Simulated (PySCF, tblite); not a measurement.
# cyanoketene (C3HNO): isotopologues and vibrational averages

How do isotopes change the rotational constants and shieldings of cyanoketene (C3HNO) (`N#CC=C=O`)?

Computed with tblite 0.8.0 (tight binding) and PySCF 2.14.0 (DFT, with response routines of our own); each step states its level. Atoms count from 0 throughout.

### 1 The molecule as given

6 atoms, charge 0, multiplicity 1; geometry from: force field or distance geometry start.

Bonds of the start (Å): C1–C2 1.39, C2–C3 1.32, C2–H5 1.08, C3–O4 1.22, N0–C1 1.22.

### 2 GFN2-xTB relaxation, lowest of a short conformer search

Job settings and geometry (Å):

```
{"job": {"xc": "GFN2-xTB", "basis": "xTB", "kind": "relax"}, "charge": 0, "multiplicity": 1}
N      2.257900    -0.857100     0.231300
C      1.188900    -0.268900     0.316100
C     -0.026000     0.381400     0.499800
C     -1.148900    -0.049400    -0.037500
O     -2.192900    -0.528000    -0.455000
H     -0.066500     1.329900     1.012200
```

Started as:

```sh
$ OMP_NUM_THREADS=1 python ens_run.py task.json out
```

This one command runs the whole study; its stages follow in the order run.

The log of the run:

```text
step      E/eV     max force
  0    -375.94944    7.670
  1    -373.98602   31.722
  2    -376.37231    4.980
  3    -376.37646    5.402
  4    -376.49758    0.594
  5    -376.50512    0.411
  6    -376.50948    0.238
  7    -376.51127    0.121
  8    -376.51193    0.115
  9    -376.51270    0.099
 10    -376.51291    0.063
 11    -376.51312    0.056
 12    -376.51331    0.065
 13    -376.51347    0.053
 14    -376.51354    0.034
 15    -376.51359    0.027
 16    -376.51363    0.026
 17    -376.51366    0.014
 18    -376.51367    0.012
 19    -376.51368    0.013
 20    -376.51369    0.027
 21    -376.51372    0.038
 22    -376.51376    0.034
 23    -376.51378    0.016
 24    -376.51379    0.013
 25    -376.51380    0.011
 26    -376.51380    0.012
 27    -376.51380    0.006
 28    -376.51380    0.001
```

The energy fell by 0.564 eV, and the atoms moved 0.05 Å (root mean square).

### 3 Tight optimisation and Hessian

Job settings and geometry (Å):

```
{"job": {"xc": "PBE0", "basis": "pcSseg-1", "grid": 2, "temperatures": [250, 1000], "kind": "geom"}, "charge": 0, "multiplicity": 1}
N      2.189115    -0.816584     0.224996
C      1.178143    -0.288632     0.328274
C     -0.044064     0.389101     0.475274
C     -1.153303    -0.086080    -0.018133
O     -2.131224    -0.512557    -0.457607
H     -0.026178     1.322715     1.014164
```

The log of the run:

```text
step   0  E = -6654.1008133 eV  max force = 1.26729
step   1  E = -6654.1332874 eV  max force = 0.22625
step   2  E = -6654.1355477 eV  max force = 0.16855
step   3  E = -6654.1358769 eV  max force = 0.01975
step   4  E = -6654.1358941 eV  max force = 0.00537
step   5  E = -6654.1358949 eV  max force = 0.00031
step   6  E = -6654.1358949 eV  max force = 0.00031
step   7  E = -6654.1358949 eV  max force = 0.00006
harmonic wavenumbers (cm-1): 145.2 405.9 425.0 531.5 614.8 664.9 988.2 1132.8 1422.8 2279.8 2368.1 3201.7
```

Wall time 65 s (1 thread of AMD EPYC 9R45, shared host); peak memory 0.45 GiB.

### 4 Displacements along the modes, parent

Job settings and geometry (Å):

```
{"job": {"xc": "PBE0", "basis": "pcSseg-1", "grid": 2, "temperatures": [250, 1000], "kind": "vib", "mass_numbers": [14, 12, 12, 12, 16, 1]}, "charge": 0, "multiplicity": 1}
N      2.223092    -0.830244     0.224215
C      1.203940    -0.294564     0.329711
C     -0.025358     0.381522     0.474140
C     -1.155590    -0.094316    -0.023484
O     -2.152132    -0.483294    -0.444692
H     -0.081462     1.328857     1.007078
```

The log of the run:

```text
mode    cm-1    km/mol   phi_rrr   E(+)/cm-1  E(-)/cm-1
  1    145.17     7.47      -9.1      26.88      27.52
  2    405.94     8.07       0.6      78.89      78.79
  3    425.05     1.13      12.1      77.65      76.79
  4    531.47     0.04      -0.0      96.14      96.13
  5    614.84    83.32      -0.0     112.64     112.67
  6    664.88     3.57      17.1     120.37     119.13
  7    988.20     1.35     -58.1     175.74     179.93
  8   1132.82     1.93      26.6     205.38     203.49
  9   1422.79     5.04     -51.9     254.44     258.19
 10   2279.82   851.14     363.7     424.27     398.13
 11   2368.08    25.74    -573.8     406.46     447.75
 12   3201.65    43.37    1956.7     652.06     511.64
```

It took 56 s on 1 thread of AMD EPYC 9R45, shared host; peak memory 0.45 GiB.

### 5 Displacements along the modes, 2H at atom 5

Job settings and geometry (Å):

```
{"job": {"xc": "PBE0", "basis": "pcSseg-1", "grid": 2, "temperatures": [250, 1000], "kind": "vib", "mass_numbers": [14, 12, 12, 12, 16, 2]}, "charge": 0, "multiplicity": 1}
N      2.223092    -0.830244     0.224215
C      1.203940    -0.294564     0.329711
C     -0.025358     0.381522     0.474140
C     -1.155590    -0.094316    -0.023484
O     -2.152132    -0.483294    -0.444692
H     -0.081462     1.328857     1.007078
```

The log of the run:

```text
mode    cm-1    km/mol   phi_rrr   E(+)/cm-1  E(-)/cm-1
  1    144.11     7.36      -8.6      26.68      27.29
  2    340.44     6.15       0.4      65.85      65.77
  3    411.23     0.96      11.6      75.14      74.31
  4    518.84     0.26       0.2      93.71      93.70
  5    588.09    56.12      -0.1     106.06     106.08
  6    662.01     3.27     -19.1     118.53     119.91
  7    856.02     1.21     -10.6     153.99     154.77
  8    973.68     2.43      29.8     176.26     174.12
  9   1390.37     3.26     -83.3     247.38     253.37
 10   2274.40   753.61     352.2     422.81     397.49
 11   2349.14   110.90    -277.2     413.85     433.75
 12   2381.56    38.30    -556.1     409.44     449.45
```

Wall time 55 s (1 thread of AMD EPYC 9R45, shared host); peak memory 0.45 GiB.

### 6 Displacements along the modes, 13C at atom 1

Job settings and geometry (Å):

```
{"job": {"xc": "PBE0", "basis": "pcSseg-1", "grid": 2, "temperatures": [250, 1000], "kind": "vib", "mass_numbers": [14, 13, 12, 12, 16, 1]}, "charge": 0, "multiplicity": 1}
N      2.223092    -0.830244     0.224215
C      1.203940    -0.294564     0.329711
C     -0.025358     0.381522     0.474140
C     -1.155590    -0.094316    -0.023484
O     -2.152132    -0.483294    -0.444692
H     -0.081462     1.328857     1.007078
```

The log of the run:

```text
mode    cm-1    km/mol   phi_rrr   E(+)/cm-1  E(-)/cm-1
  1    144.84     7.47       9.0      27.45      26.82
  2    399.71     6.98       0.7      77.13      77.02
  3    416.02     1.05      13.1      76.04      75.10
  4    528.48     0.07      -0.0      95.69      95.68
  5    610.50    84.09       0.0     111.93     111.96
  6    659.17     3.65     -16.7     118.12     119.33
  7    984.70     1.38     -60.2     175.04     179.38
  8   1132.03     1.93      28.1     205.30     203.29
  9   1422.38     5.09     -52.0     254.37     258.12
 10   2277.57   852.17     289.5     421.06     400.25
 11   2313.03    21.56    -508.3     398.74     435.32
 12   3201.65    43.37    1956.7     652.06     511.64
```

It took 55 s on 1 thread of AMD EPYC 9R45, shared host; peak memory 0.45 GiB.

### 7 Displacements along the modes, 17O at atom 4, 2H at atom 5

Job settings and geometry (Å):

```
{"job": {"xc": "PBE0", "basis": "pcSseg-1", "grid": 2, "temperatures": [250, 1000], "kind": "vib", "mass_numbers": [14, 12, 12, 12, 17, 2]}, "charge": 0, "multiplicity": 1}
N      2.223092    -0.830244     0.224215
C      1.203940    -0.294564     0.329711
C     -0.025358     0.381522     0.474140
C     -1.155590    -0.094316    -0.023484
O     -2.152132    -0.483294    -0.444692
H     -0.081462     1.328857     1.007078
```

The log of the run:

```text
mode    cm-1    km/mol   phi_rrr   E(+)/cm-1  E(-)/cm-1
  1    142.65     7.35      -8.6      26.40      27.01
  2    340.08     6.12       0.4      65.80      65.73
  3    410.33     0.93      11.5      74.97      74.16
  4    517.12     0.15       0.2      93.40      93.39
  5    587.29    56.16      -0.1     105.92     105.93
  6    658.95     3.28     -19.5     117.96     119.37
  7    855.65     1.26      -9.9     153.95     154.68
  8    969.79     2.46      27.0     175.46     173.52
  9   1382.72     2.73     -72.2     246.39     251.58
 10   2257.76   755.52     339.2     419.34     394.96
 11   2349.05   102.49    -298.8     413.08     434.55
 12   2380.92    33.83    -562.2     409.12     449.56
```

It took 55 s on 1 thread of AMD EPYC 9R45, shared host; peak memory 0.45 GiB.

### 8 Displacements along the modes, 13C at atom 3

Job settings and geometry (Å):

```
{"job": {"xc": "PBE0", "basis": "pcSseg-1", "grid": 2, "temperatures": [250, 1000], "kind": "vib", "mass_numbers": [14, 12, 12, 13, 16, 1]}, "charge": 0, "multiplicity": 1}
N      2.223092    -0.830244     0.224215
C      1.203940    -0.294564     0.329711
C     -0.025358     0.381522     0.474140
C     -1.155590    -0.094316    -0.023484
O     -2.152132    -0.483294    -0.444692
H     -0.081462     1.328857     1.007078
```

The log of the run:

```text
mode    cm-1    km/mol   phi_rrr   E(+)/cm-1  E(-)/cm-1
  1    144.88     7.41       9.0      27.46      26.82
  2    405.86     8.00       0.6      78.90      78.80
  3    421.43     1.14      10.2      76.92      76.20
  4    518.73     0.49      -0.0      93.80      93.79
  5    612.08    81.75       0.0     112.40     112.43
  6    652.11     3.24     -16.5     116.84     118.04
  7    985.35     1.23     -59.0     175.19     179.45
  8   1130.40     1.70      23.8     204.87     203.18
  9   1422.48     5.03     -53.2     254.34     258.18
 10   2219.53   793.98     367.6     413.54     387.11
 11   2367.38    39.83     581.7     447.93     406.07
 12   3201.65    43.23    1956.7     652.06     511.64
```

Run time: 55 s. Hardware: 1 thread of AMD EPYC 9R45, shared host; peak memory 0.45 GiB.

### 9 Displacements along the modes, 17O at atom 4

Job settings and geometry (Å):

```
{"job": {"xc": "PBE0", "basis": "pcSseg-1", "grid": 2, "temperatures": [250, 1000], "kind": "vib", "mass_numbers": [14, 12, 12, 12, 17, 1]}, "charge": 0, "multiplicity": 1}
N      2.223092    -0.830244     0.224215
C      1.203940    -0.294564     0.329711
C     -0.025358     0.381522     0.474140
C     -1.155590    -0.094316    -0.023484
O     -2.152132    -0.483294    -0.444692
H     -0.081462     1.328857     1.007078
```

The log of the run:

```text
mode    cm-1    km/mol   phi_rrr   E(+)/cm-1  E(-)/cm-1
  1    143.70     7.46      -9.1      26.60      27.24
  2    405.79     8.05       0.6      78.90      78.80
  3    424.07     1.10      12.1      77.48      76.61
  4    529.05     0.08      -0.0      95.68      95.68
  5    614.60    83.21       0.0     112.63     112.66
  6    661.94     3.58      17.6     119.85     118.57
  7    985.84     1.43     -52.8     175.50     179.30
  8   1129.29     2.01      24.8     204.67     202.90
  9   1416.74     4.40     -41.3     253.74     256.72
 10   2262.87   834.88     342.5     420.45     395.83
 11   2367.76    31.03    -577.9     406.27     447.85
 12   3201.65    43.43    1956.7     652.06     511.64
```

Wall time 55 s (1 thread of AMD EPYC 9R45, shared host); peak memory 0.45 GiB.

### 10 Displacements along the modes, 13C at atom 1, 2H at atom 5

Job settings and geometry (Å):

```
{"job": {"xc": "PBE0", "basis": "pcSseg-1", "grid": 2, "temperatures": [250, 1000], "kind": "vib", "mass_numbers": [14, 13, 12, 12, 16, 2]}, "charge": 0, "multiplicity": 1}
N      2.223092    -0.830244     0.224215
C      1.203940    -0.294564     0.329711
C     -0.025358     0.381522     0.474140
C     -1.155590    -0.094316    -0.023484
O     -2.152132    -0.483294    -0.444692
H     -0.081462     1.328857     1.007078
```

The log of the run:

```text
mode    cm-1    km/mol   phi_rrr   E(+)/cm-1  E(-)/cm-1
  1    143.80     7.37      -8.5      26.63      27.23
  2    337.59     5.67       0.4      65.13      65.06
  3    403.37     0.90      12.4      73.73      72.85
  4    511.67     1.15       0.2      92.43      92.42
  5    584.53    55.41      -0.0     105.43     105.45
  6    655.67     3.32      18.8     118.77     117.40
  7    852.69     1.11     -12.2     153.33     154.23
  8    971.75     2.57      28.8     175.88     173.81
  9   1390.05     3.31     -83.9     247.30     253.33
 10   2273.55   784.83     331.5     421.87     398.04
 11   2306.31    18.88    -467.3     398.99     432.63
 12   2367.96    95.84   -1003.0     392.43     464.50
```

It took 55 s on 1 thread of AMD EPYC 9R45, shared host; peak memory 0.45 GiB.

### 11 Vibrational averages by isotopologue

Job settings and geometry (Å):

```
{"job": {"xc": "PBE0", "basis": "pcSseg-1", "grid": 2, "temperatures": [250, 1000], "kind": "iso"}, "charge": 0, "multiplicity": 1}
N      2.223092    -0.830244     0.224215
C      1.203940    -0.294564     0.329711
C     -0.025358     0.381522     0.474140
C     -1.155590    -0.094316    -0.023484
O     -2.152132    -0.483294    -0.444692
H     -0.081462     1.328857     1.007078
```

The log of the run:

```text
parent
  Be/MHz 31200.698 2779.31 2551.984
  B0/MHz 31629.268 2771.332 2543.816
  ZPE/cm-1 7090.4
  <sigma>(0 K)/ppm -77.833 74.140 175.715 -14.963 -72.263 27.436
2H at atom 5
  Be/MHz 25840.814 2779.309 2509.409
  B0/MHz 26062.297 2773.492 2502.564
  ZPE/cm-1 6444.9
  <sigma>(0 K)/ppm -78.071 74.126 175.933 -15.218 -73.035 27.532
13C at atom 1
  Be/MHz 31189.134 2755.161 2531.532
  B0/MHz 31618.922 2747.225 2523.425
  ZPE/cm-1 7045.0
  <sigma>(0 K)/ppm -77.674 74.168 175.737 -14.959 -72.248 27.438
17O at atom 4, 2H at atom 5
  Be/MHz 25583.042 2711.485 2451.641
  B0/MHz 25804.341 2705.738 2444.943
  ZPE/cm-1 6426.1
  <sigma>(0 K)/ppm -78.066 74.126 175.943 -15.188 -72.935 27.533
13C at atom 3
  Be/MHz 31178.5 2760.341 2535.835
  B0/MHz 31608.939 2752.443 2527.761
  ZPE/cm-1 7040.9
  <sigma>(0 K)/ppm -77.813 74.140 175.743 -14.901 -71.992 27.438
17O at atom 4
  Be/MHz 30869.296 2711.499 2492.557
  B0/MHz 31296.083 2703.634 2484.554
  ZPE/cm-1 7071.6
  <sigma>(0 K)/ppm -77.829 74.140 175.724 -14.934 -72.165 27.437
13C at atom 1, 2H at atom 5
  Be/MHz 25837.419 2755.148 2489.665
  B0/MHz 26059.679 2749.334 2482.856
  ZPE/cm-1 6399.5
  <sigma>(0 K)/ppm -77.914 74.153 175.952 -15.214 -73.019 27.533
```

1 thread of AMD EPYC 9R45, shared host; peak memory 0.45 GiB.

Rotational constants (MHz) at equilibrium and in the ground state:

| isotopologue | Be | B0 | zero-point change (cm⁻¹) |
| --- | --- | --- | --- |
| parent | 31200.7, 2779.3, 2552.0 | 31629.3, 2771.3, 2543.8 | 0.0 |
| 2H at atom 5 | 25840.8, 2779.3, 2509.4 | 26062.3, 2773.5, 2502.6 | -645.4 |
| 13C at atom 1 | 31189.1, 2755.2, 2531.5 | 31618.9, 2747.2, 2523.4 | -45.3 |
| 17O at atom 4, 2H at atom 5 | 25583.0, 2711.5, 2451.6 | 25804.3, 2705.7, 2444.9 | -664.2 |
| 13C at atom 3 | 31178.5, 2760.3, 2535.8 | 31608.9, 2752.4, 2527.8 | -49.4 |
| 17O at atom 4 | 30869.3, 2711.5, 2492.6 | 31296.1, 2703.6, 2484.6 | -18.7 |
| 13C at atom 1, 2H at atom 5 | 25837.4, 2755.1, 2489.7 | 26059.7, 2749.3, 2482.9 | -690.9 |

Shieldings of the first species (ppm): at equilibrium, the vibrational parts at 0 K, and the averages:

| atom | equilibrium | anharmonic | harmonic | 0 K | 250 K | 1000 K |
| --- | --- | --- | --- | --- | --- | --- |
| N0 | -71.53 | 0.70 | -7.00 | -77.83 | -78.15 | -83.04 |
| C1 | 75.39 | 0.18 | -1.43 | 74.14 | 73.97 | 72.73 |
| C2 | 178.97 | -0.22 | -3.03 | 175.71 | 175.66 | 174.80 |
| C3 | -12.98 | -0.34 | -1.64 | -14.96 | -14.86 | -14.82 |
| O4 | -63.36 | -1.09 | -7.82 | -72.26 | -72.08 | -75.21 |
| H5 | 27.91 | 0.05 | -0.52 | 27.44 | 27.44 | 27.35 |

Isotope effects on the shieldings at 0 K (ppb; positive means more shielded):

| atom | 2H at atom 5 | 13C at atom 1 | 17O at atom 4, 2H at atom 5 | 13C at atom 3 | 17O at atom 4 | 13C at atom 1, 2H at atom 5 |
| --- | --- | --- | --- | --- | --- | --- |
| N0 | -237 | 160 | -232 | 20 | 4 | -81 |
| C1 | -14 | 28 | -14 | 0 | 0 | 13 |
| C2 | 218 | 22 | 229 | 28 | 10 | 238 |
| C3 | -255 | 4 | -225 | 62 | 30 | -250 |
| O4 | -771 | 16 | -672 | 271 | 99 | -755 |
| H5 | 96 | 1 | 96 | 1 | 0 | 97 |

### 12 Tight optimisation and Hessian, xc KT3; basis 6-311G**

Job settings and geometry (Å):

```
{"job": {"xc": "KT3", "basis": "6-311G**", "grid": 2, "temperatures": [250, 1000], "j": false, "kind": "geom"}, "charge": 0, "multiplicity": 1}
N      2.189115    -0.816584     0.224996
C      1.178143    -0.288632     0.328274
C     -0.044064     0.389101     0.475274
C     -1.153303    -0.086080    -0.018133
O     -2.131224    -0.512557    -0.457607
H     -0.026178     1.322715     1.014164
```

The log of the run:

```text
step   0  E = -6765.1369688 eV  max force = 2.21342
step   1  E = -6765.1910005 eV  max force = 0.16584
step   2  E = -6765.1925998 eV  max force = 0.07176
step   3  E = -6765.1927486 eV  max force = 0.00401
step   4  E = -6765.1927506 eV  max force = 0.00164
step   5  E = -6765.1927508 eV  max force = 0.00026
step   6  E = -6765.1927508 eV  max force = 0.00026
harmonic wavenumbers (cm-1): 138.2 394.0 406.8 506.2 544.8 646.3 972.1 1127.4 1377.4 2222.8 2277.3 3216.5
```

Wall time 1.7 min (1 thread of AMD EPYC 9R45, shared host); peak memory 0.46 GiB.

### 13 Displacements along the modes, xc KT3; basis 6-311G**; parent

Job settings and geometry (Å):

```
{"job": {"xc": "KT3", "basis": "6-311G**", "grid": 2, "temperatures": [250, 1000], "j": false, "kind": "vib", "mass_numbers": [14, 12, 12, 12, 16, 1]}, "charge": 0, "multiplicity": 1}
N      2.219298    -0.839370     0.218404
C      1.196125    -0.290435     0.330339
C     -0.023483     0.394483     0.481773
C     -1.153154    -0.090153    -0.020777
O     -2.148697    -0.497011    -0.451720
H     -0.077599     1.330446     1.008949
```

The log of the run:

```text
mode    cm-1    km/mol   phi_rrr   E(+)/cm-1  E(-)/cm-1
  1    138.17     5.95      -5.7      25.73      26.14
  2    393.96    10.66       0.5      78.27      78.82
  3    406.82     0.70      14.1      74.47      73.37
  4    506.20     2.80      -2.8      91.35      91.72
  5    544.85    45.15      -1.2     101.02     100.74
  6    646.26     1.39     -17.9     115.78     117.01
  7    972.09     1.41     -62.8     172.68     177.17
  8   1127.40     1.75     -25.2     202.42     204.30
  9   1377.38     2.30     -38.6     246.83     249.61
 10   2222.78   660.62     332.1     412.77     388.91
 11   2277.26    12.27    -542.1     391.23     430.19
 12   3216.52    25.68    2018.9     657.39     512.53
```

Wall time 78 s (1 thread of AMD EPYC 9R45, shared host); peak memory 0.46 GiB.

### 14 Displacements along the modes, xc KT3; basis 6-311G**; 2H at atom 5

Job settings and geometry (Å):

```
{"job": {"xc": "KT3", "basis": "6-311G**", "grid": 2, "temperatures": [250, 1000], "j": false, "kind": "vib", "mass_numbers": [14, 12, 12, 12, 16, 2]}, "charge": 0, "multiplicity": 1}
N      2.219298    -0.839370     0.218404
C      1.196125    -0.290435     0.330339
C     -0.023483     0.394483     0.481773
C     -1.153154    -0.090153    -0.020777
O     -2.148697    -0.497011    -0.451720
H     -0.077599     1.330446     1.008949
```

The log of the run:

```text
mode    cm-1    km/mol   phi_rrr   E(+)/cm-1  E(-)/cm-1
  1    137.19     5.87      -5.3      25.55      25.93
  2    326.26     7.34      -0.1      64.55      65.01
  3    394.66     0.58     -13.7      71.20      72.25
  4    497.81     0.00      -1.1      89.79      89.98
  5    522.56    29.85      -1.5      94.24      94.26
  6    643.45     1.27      19.8     116.56     115.20
  7    853.47     0.57     -14.1     153.42     154.39
  8    957.16     2.31     -36.3     170.92     173.52
  9   1341.60     1.23      77.6     244.42     238.80
 10   2219.13   625.08     347.8     412.66     387.67
 11   2273.69    22.23    -533.3     390.89     429.21
 12   2373.67    41.05   -1180.1     387.78     472.56
```

It took 78 s on 1 thread of AMD EPYC 9R45, shared host; peak memory 0.46 GiB.

### 15 Vibrational averages by isotopologue, second settings

Job settings and geometry (Å):

```
{"job": {"xc": "KT3", "basis": "6-311G**", "grid": 2, "temperatures": [250, 1000], "j": false, "kind": "iso"}, "charge": 0, "multiplicity": 1}
N      2.219298    -0.839370     0.218404
C      1.196125    -0.290435     0.330339
C     -0.023483     0.394483     0.481773
C     -1.153154    -0.090153    -0.020777
O     -2.148697    -0.497011    -0.451720
H     -0.077599     1.330446     1.008949
```

The log of the run:

```text
parent
  Be/MHz 29988.742 2791.396 2553.695
  B0/MHz 30471.415 2780.41 2543.536
  ZPE/cm-1 6914.9
  <sigma>(0 K)/ppm -55.508 92.466 178.723 0.235 -53.508 28.311
2H at atom 5
  Be/MHz 24986.399 2791.396 2510.888
  B0/MHz 25250.379 2782.909 2502.357
  ZPE/cm-1 6270.3
  <sigma>(0 K)/ppm -55.792 92.446 178.950 -0.045 -54.288 28.413
```

Run time: 4.3 min. Hardware: 1 thread of AMD EPYC 9R45, shared host; peak memory 0.46 GiB. This counts the runs that the step sums up.

Rotational constants (MHz) at equilibrium and in the ground state:

| isotopologue | Be | B0 | zero-point change (cm⁻¹) |
| --- | --- | --- | --- |
| parent | 29988.7, 2791.4, 2553.7 | 30471.4, 2780.4, 2543.5 | 0.0 |
| 2H at atom 5 | 24986.4, 2791.4, 2510.9 | 25250.4, 2782.9, 2502.4 | -644.5 |

Shieldings of the first species (ppm): at equilibrium, the vibrational parts at 0 K, and the averages:

| atom | equilibrium | anharmonic | harmonic | 0 K | 250 K | 1000 K |
| --- | --- | --- | --- | --- | --- | --- |
| N0 | -49.91 | 0.66 | -6.26 | -55.51 | -55.71 | -59.62 |
| C1 | 93.61 | 0.14 | -1.29 | 92.47 | 92.28 | 91.01 |
| C2 | 182.06 | -0.21 | -3.13 | 178.72 | 178.67 | 177.63 |
| C3 | 2.01 | -0.38 | -1.39 | 0.24 | 0.51 | 1.43 |
| O4 | -45.14 | -1.13 | -7.24 | -53.51 | -53.03 | -54.80 |
| H5 | 28.82 | 0.07 | -0.58 | 28.31 | 28.31 | 28.19 |

Isotope effects on the shieldings at 0 K (ppb; positive means more shielded):

| atom | 2H at atom 5 |
| --- | --- |
| N0 | -284 |
| C1 | -19 |
| C2 | 227 |
| C3 | -281 |
| O4 | -780 |
| H5 | 101 |

### 16 Outcome

| quantity | value |
| --- | --- |
| point group | Cs |
| B0 of the first species | 31629.3, 2771.3, 2543.8 MHz |
| zero-point energy | 7090 cm⁻¹ |
| zero-point change of σ(O4) | -8.91 ppm |

**Reading.** Zero-point motion changes the shielding of O4 most, by -8.91 ppm. The largest secondary isotope effect is -771 ppb on O4, 3 bonds from the change (2H at atom 5). The job flags a low mode; perturbation theory is less sure for low modes.
